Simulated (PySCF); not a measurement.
Molecule: SMILES C(C#C)(C)=C=S, C₅H₄S.

Cartesian coordinates in Å; atom numbers follow the order of the lines, from 1:
```xyz
10

C     2.368   -0.367    0.104
C     1.217   -0.034    0.019
C    -0.147    0.322   -0.074
C    -1.176   -0.758    0.152
C    -0.475    1.560   -0.351
S    -0.879    3.027   -0.679
H     3.373   -0.659    0.179
H    -2.180   -0.353    0.051
H    -1.056   -1.176    1.151
H    -1.036   -1.557   -0.575
```

Frames of a GFN2-xTB Langevin trajectory at 200 K; GIAO PBE0/pcSseg-1 shieldings in PySCF 2.14, gas phase, non-relativistic; equivalent atoms averaged within each frame.

Shifts are taken against calculated references (same method and geometry level): TMS for 13C (σref 186.93) and 1H (σref 31.72); 33S (σref 503.73) vs CS2. The references are static minima.

Task: How do the shifts (ppm) fluctuate along the trajectory?

Result: 
```
         time (fs)     C5     C1    C2    C3    C4   S6    H7  H8/H9/H10
               250  296.9  109.2  75.9  68.0  16.9  461  3.94       1.96
               425  297.6  112.4  77.0  70.4  15.3  470  3.73       2.12
               625  290.7  113.3  80.2  61.2  10.1  437  4.57       1.48
               800  299.8  110.5  77.4  71.5  18.3  504  3.64       2.34
              1000  309.8  122.0  76.8  71.1  20.6  493  3.90       2.36
    mean of frames  299.0  113.5  77.5  68.4  16.2  473  3.96       2.05
standard deviation    6.9    5.0   1.6   4.3   3.9   26  0.37       0.36
```

5 frames give an uncertainty of the mean of about the standard deviation over 2.2 at best, since frames this close in time may not be independent; classical motion lacks zero-point vibration, and the reference would need the same averaging.

Time and hardware: 5 timed runs behind this (PBE0/pcSseg-1 NMR shielding; inputs of 10 atoms) took 10 to 14 s of wall time each (median 11 s), on one thread of Intel Xeon Platinum 8375C. The hosts were shared with other jobs, which can slow a run.
